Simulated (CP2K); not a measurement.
# RM1 run of C2H2ClFO (SMILES FC1(Cl)CO1)

Aim: the vertical electron affinity of C2H2ClFO at RM1, from 2 runs. 

The results are computed with CP2K 2026.2.

1 further run of the same task is left out (set aside as unsound or not needed).

## 1. Starting point

C2H2ClFO has 7 atoms, charge 0, and is taken as a singlet. As SMILES, `FC1(Cl)CO1`. The shape is that of a GFN2-xTB optimisation.

Bond lengths: F1–C2 1.346 Å, C2–Cl3 1.749 Å, C2–C4 1.460 Å, C2–O5 1.348 Å, C4–O5 1.423 Å, C4–H6 1.083 Å, C4–H7 1.082 Å. Some angles: F1–C2–Cl3 110.5°, F1–C2–C4 119.2°, F1–C2–O5 116.6°, Cl3–C2–C4 122.3°, Cl3–C2–O5 119.4°, C4–C2–O5 60.7°, C2–C4–O5 55.7°, C2–O5–C4 63.5°, C2–C4–H6 119.0°, C2–C4–H7 119.3°.

## 2. Energy and gradient at RM1

molecule.xyz

```xyz
7

F      0.094710    -1.078410     1.409930
C      0.131680    -0.613130     0.146970
Cl    -0.316530    -1.872050    -0.981920
C     -0.154220     0.796880    -0.102130
O      1.145260     0.220730    -0.158760
H     -0.327180     1.454280     0.740640
H     -0.573720     1.091700    -1.054730
```

calc.py

```python
import numpy as np
from ase.io import read
from ase.calculators.cp2k import CP2K

atoms = read("molecule.xyz")
atoms.set_cell([11.7, 13.3, 12.5])
atoms.center()
cp2k_input = """
&FORCE_EVAL
   METHOD QS
   &DFT
      &QS
         METHOD RM1
         EPS_DEFAULT 1.0E-10
         &SE
            &COULOMB
               CUTOFF [angstrom] 50
               RC_RANGE [angstrom] 0
            &END COULOMB
            &EXCHANGE
               CUTOFF [angstrom] 50
               RC_RANGE [angstrom] 0
            &END EXCHANGE
         &END SE
      &END QS
      &POISSON
         PERIODIC NONE
         POISSON_SOLVER ANALYTIC
      &END POISSON
      &SCF
         SCF_GUESS ATOMIC
         EPS_SCF 1.0E-06
         MAX_SCF 100
         &DIAGONALIZATION
            ALGORITHM STANDARD
         &END DIAGONALIZATION
         &MIXING
            METHOD DIRECT_P_MIXING
            ALPHA 0.4
         &END MIXING
      &END SCF
      &PRINT
         &MOMENTS
            PERIODIC F
            REFERENCE COM
            MAX_MOMENT 1
         &END MOMENTS
         &MO ON
            ENERGIES T
            OCCUPATION_NUMBERS T
            NDIGITS 6
            &EACH
               QS_SCF 0
            &END EACH
            ADD_LAST NUMERIC
         &END MO
         &HIRSHFELD OFF
         &END HIRSHFELD
      &END PRINT
   &END DFT
   &SUBSYS
   &END SUBSYS
&END FORCE_EVAL
"""
calculator = CP2K(command="cp2k.psmp -s", label="run", inp=cp2k_input, basis_set=None, basis_set_file=None, potential_file=None, pseudo_potential=None, xc=None, cutoff=None, max_scf=None, charge=None, uks=False,
            force_eval_method=None, print_level="LOW", poisson_solver=None, stress_tensor=False)
atoms.calc = calculator
print("E / eV:", round(atoms.get_potential_energy(), 6))
forces = atoms.get_forces()
print(np.array2string(forces, precision=5, suppress_small=True))
print("largest force / (eV/A): %.4f" % np.linalg.norm(forces, axis=1).max())
```

The run is started by

```sh
$ OMP_NUM_THREADS=1 python calc.py
```

Output:

```text
E / eV: -1465.059072
[[ 0.51111  0.38488 -1.22419]
 [-2.18811 -3.62009  2.47021]
 [ 0.01123 -0.20645 -0.32171]
 [-0.72144  1.20876 -0.39807]
 [ 2.98766  1.03258 -0.34087]
 [-0.26156  0.69355  0.2538 ]
 [-0.33889  0.50678 -0.43916]]
largest force / (eV/A): 4.8985
```

run.out (excerpt; [...] marks lines left out):

```text
CP2K| version string:                                       CP2K version 2026.2
[...]
 GLOBAL| Method name                                                        CP2K
[...]
 GLOBAL| Run type                                                   ENERGY_FORCE
[...]
 *** WARNING in qs_kind_types.F:2264 :: Information provided in the input ***
 *** file regarding BASIS for KIND <F> will be ignored!                   ***
 *** WARNING in qs_kind_types.F:2264 :: Information provided in the input ***
 *** file regarding BASIS for KIND <C> will be ignored!                   ***
 *** WARNING in qs_kind_types.F:2264 :: Information provided in the input ***
 *** file regarding BASIS for KIND <Cl> will be ignored!                  ***
 *** WARNING in qs_kind_types.F:2264 :: Information provided in the input ***
 *** file regarding BASIS for KIND <O> will be ignored!                   ***
 *** WARNING in qs_kind_types.F:2264 :: Information provided in the input ***
 *** file regarding BASIS for KIND <H> will be ignored!                   ***
[...]
                             - Atoms:                                          7
[...]
                             - Spherical basis functions:                     22
[...]
 Number of electrons:                                                         30
[...]
     1 P_Mix/Diag. 0.40E+00    0.0     0.71970904       -48.1141994097 -4.81E+01
[...]
    17 DIIS/Diag.  0.27E-06    0.0     0.00000064       -53.8399325872 -3.48E-11
  *** SCF run converged in    17 steps ***
  Core-core repulsion energy [eV]:                           2338.37804059201608
  Core Hamiltonian energy [eV]:                             -2418.79597777199160
  Two-electron integral energy [eV]:                        -2769.28227052268176
  Electronic energy [eV]:                                   -3803.43711303333203
  Total energy [eV]:                                        -1465.05907244131618
  Atomic reference energy [eV]:                              1462.76088366406589
  Heat of formation [kcal/mol]:                               -52.99749642349300
[...]
 SE_DIPOLE| Moment [Debye]          1.30443861      -1.74910853       0.33157771
 SE_DIPOLE| Derivative [a.u.]       0.00000000       0.00000000       0.00000000
 ENERGY| Total FORCE_EVAL ( QS ) energy [hartree]            -53.839932587197524
[...]
```

Run time: 1.2 s. Hardware: 1 thread of Arm Neoverse N1, shared host; peak memory 0.14 GiB.

## 3. The doublet anion, same level

molecule.xyz is that of step 2.

run.py

```python
import numpy as np
from ase.io import read
from ase.calculators.cp2k import CP2K

atoms = read("molecule.xyz")
atoms.set_cell([11.7, 13.3, 12.5])
atoms.center()
template = """
&FORCE_EVAL
  METHOD QUICKSTEP
  &DFT
    CHARGE -1
    MULTIPLICITY 2
    LSD T
    &QS
      METHOD RM1
      EPS_DEFAULT 1.0E-10
      &SE
        &COULOMB
          CUTOFF [angstrom] 50
          RC_RANGE [angstrom] 0
        &END COULOMB
        &EXCHANGE
          CUTOFF [angstrom] 50
          RC_RANGE [angstrom] 0
        &END EXCHANGE
      &END SE
    &END QS
    &POISSON
      PERIODIC NONE
      POISSON_SOLVER ANALYTIC
    &END POISSON
    &SCF
      SCF_GUESS ATOMIC
      EPS_SCF 1.0E-06
      MAX_SCF 150
      ADDED_MOS 8
      &DIAGONALIZATION
        ALGORITHM STANDARD
      &END DIAGONALIZATION
      &MIXING
        METHOD DIRECT_P_MIXING
        ALPHA 0.4
      &END MIXING
    &END SCF
    &PRINT
      &MOMENTS
        PERIODIC F
        REFERENCE COM
        MAX_MOMENT 1
      &END MOMENTS
      &MO ON
        ENERGIES T
        OCCUPATION_NUMBERS T
        NDIGITS 6
        &EACH
          QS_SCF 0
        &END EACH
        ADD_LAST NUMERIC
      &END MO
      &HIRSHFELD OFF
      &END HIRSHFELD
    &END PRINT
  &END DFT
  &SUBSYS
  &END SUBSYS
&END FORCE_EVAL
"""
calculator = CP2K(command="cp2k.psmp -s", label="run", inp=template, basis_set=None, basis_set_file=None, potential_file=None, pseudo_potential=None, xc=None, cutoff=None, max_scf=None, charge=None, uks=False,
            force_eval_method=None, print_level="LOW", poisson_solver=None, stress_tensor=False)
atoms.calc = calculator
e = atoms.get_potential_energy()
f = atoms.get_forces()
print(f"energy = {e:.6f} eV")
print("forces (eV/angstrom):")
for s, v in zip(atoms.get_chemical_symbols(), f):
    print(f"{s:2s} {v[0]:10.5f} {v[1]:10.5f} {v[2]:10.5f}")
```

The run is started by

```sh
$ OMP_NUM_THREADS=1 python run.py
```

Output:

```text
energy = -1466.120702 eV
forces (eV/angstrom):
F     0.62249    0.85269   -0.13797
C    -1.99836   -3.52744    2.33237
Cl   -0.78630   -2.10555   -2.03393
C    -0.55629    1.61469   -0.05431
O     3.10304    1.97942    0.04630
H    -0.11939    0.74765    0.10054
H    -0.26519    0.43854   -0.25301
```

run.out (excerpt; [...] marks lines left out):

```text
CP2K| version string:                                       CP2K version 2026.2
[...]
 GLOBAL| Method name                                                        CP2K
[...]
 GLOBAL| Run type                                                   ENERGY_FORCE
[...]
 *** WARNING in qs_kind_types.F:2264 :: Information provided in the input ***
 *** file regarding BASIS for KIND <F> will be ignored!                   ***
 *** WARNING in qs_kind_types.F:2264 :: Information provided in the input ***
 *** file regarding BASIS for KIND <C> will be ignored!                   ***
[...]
 *** WARNING in qs_kind_types.F:2264 :: Information provided in the input ***
 *** file regarding BASIS for KIND <O> will be ignored!                   ***
 *** WARNING in qs_kind_types.F:2264 :: Information provided in the input ***
 *** file regarding BASIS for KIND <H> will be ignored!                   ***
[...]
 *** WARNING in qs_environment.F:2191 :: More ADDED_MOs requested for beta ***
 *** spin than available.                                                  ***
[...]
                             - Atoms:                                          7
[...]
                             - Spherical basis functions:                     22
[...]
 Number of electrons:                                                         16
[...]
     1 P_Mix/Diag. 0.40E+00    0.0     0.36090108       -48.4856226915 -4.85E+01
[...]
    22 DIIS/Diag.  0.19E-06    0.0     0.00000075       -53.8789467641 -4.61E-12
  *** SCF run converged in    22 steps ***
  Core-core repulsion energy [eV]:                           2338.37804059201608
  Core Hamiltonian energy [eV]:                             -2476.84293603606420
  Two-electron integral energy [eV]:                        -2655.31161348084652
  Electronic energy [eV]:                                   -3804.49874277648769
  Total energy [eV]:                                        -1466.12070218447161
  Atomic reference energy [eV]:                              1462.76088366406589
  Heat of formation [kcal/mol]:                               -77.47926183498366
[...]
 SE_DIPOLE| Moment [Debye]          0.48789468      -2.01279799      -0.94284234
 SE_DIPOLE| Derivative [a.u.]       0.00000000       0.00000000       0.00000000
 ENERGY| Total FORCE_EVAL ( QS ) energy [hartree]            -53.878946764086201
[...]
```

Run time: 1.2 s. Hardware: 1 thread of Arm Neoverse N1, shared host; peak memory 0.14 GiB.

## 4. Results

At RM1:

| quantity | value |
| --- | --- |
| singlet C2H2ClFO: total energy | -53.83993 Eh |
| singlet C2H2ClFO: dipole moment | 2.21 D |
| singlet C2H2ClFO: HOMO energy | -11.73 eV |
| singlet C2H2ClFO: heat of formation | -53.0 kcal/mol |
| doublet anion: total energy | -53.87895 Eh |
| doublet anion: HOMO energy (highest over α and β) | -1.52 eV |
| doublet anion: LUMO energy (lowest over α and β) | 8.46 eV |
| doublet anion: heat of formation | -77.5 kcal/mol |
| vertical electron affinity (to the doublet anion) | 1.062 eV |

In words: At fixed nuclei the extra electron is bound by 1.06 eV (24 kcal/mol). A minimal valence basis can't be trusted even for the sign of an electron affinity.
